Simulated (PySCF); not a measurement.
Species: C6H5NO2.
Cartesian coordinates in Å at the PBE0-D3(BJ)/def2-TZVP level; atoms count from 1:
```xyz
14
C6H5NO2 angstrom
O      2.821   -1.040   -0.613
N      2.302   -0.012   -0.236
O      2.897    1.011    0.026
C      0.842   -0.004   -0.087
C      0.220    1.158    0.335
C     -1.157    1.156    0.474
C     -1.884    0.008    0.192
C     -1.239   -1.147   -0.230
C      0.137   -1.160   -0.373
H      0.817    2.034    0.546
H     -1.664    2.055    0.802
H     -2.962    0.012    0.302
H     -1.810   -2.042   -0.449
H      0.672   -2.042   -0.700
```

The closed-shell ground state was solved at several levels (PySCF, density fitting, gas phase, non-relativistic). Geometry: PBE0-D3(BJ)/def2-TZVP; no solvent, vibrations or thermal averaging.

| level | basis functions | HOMO (eV) | LUMO (eV) | gap (eV) | dipole (D) |
| --- | --- | --- | --- | --- | --- |
| wB97X-D/pcSseg-2 | 394 | -9.93 | -0.79 | 9.14 | 4.66 |
| KT3/pcSseg-2 | 394 | -6.98 | -3.35 | 3.63 | 4.48 |
| B97-2/pcSseg-2 | 394 | -7.91 | -2.59 | 5.32 | 4.65 |

(1) Estimate the row for PBE0/pcSseg-2, a basis of 394 functions; the other rows only guide the guess.

(2) Over all these levels, which gives the widest orbital gap and which the narrowest?

(3) In the pcSseg-2 basis, how does the gap go with the fixed share of exact exchange?

(4) How far do the dipole and the HOMO energy spread over the levels?

Answers

(1) HOMO -8.17 eV, LUMO -2.54 eV, gap 5.63 eV, dipole 4.66 D.

(2) wB97X-D/pcSseg-2 (range-separated hybrid) has the widest, 9.14 eV, and KT3/pcSseg-2 (GGA) the narrowest, 3.63 eV. From the narrowest to the widest the HOMO moves by -2.95 eV and the LUMO by +2.56 eV.

(3) KT3 (0 %) 3.63 eV; B97-2 (21 %) 5.32 eV; PBE0 (25 %) 5.63 eV. Each rise in the share widens the gap here.

(4) The dipole runs from 4.48 to 4.66 D (mean 4.61 D) and the HOMO from -9.93 to -6.98 eV.

Wall times with 14 atoms in the input: B97-2/pcSseg-2 NMR shielding, 67 s; wB97X-D/pcSseg-2 NMR shielding, 81 s; PBE0/pcSseg-2 NMR shielding, 82 s; KT3/pcSseg-2 NMR shielding, 87 s. They ran on 2 threads of Intel Xeon Platinum 8259CL. Each time covers all that its run computed. The hosts were shared with other jobs, which can slow a run.
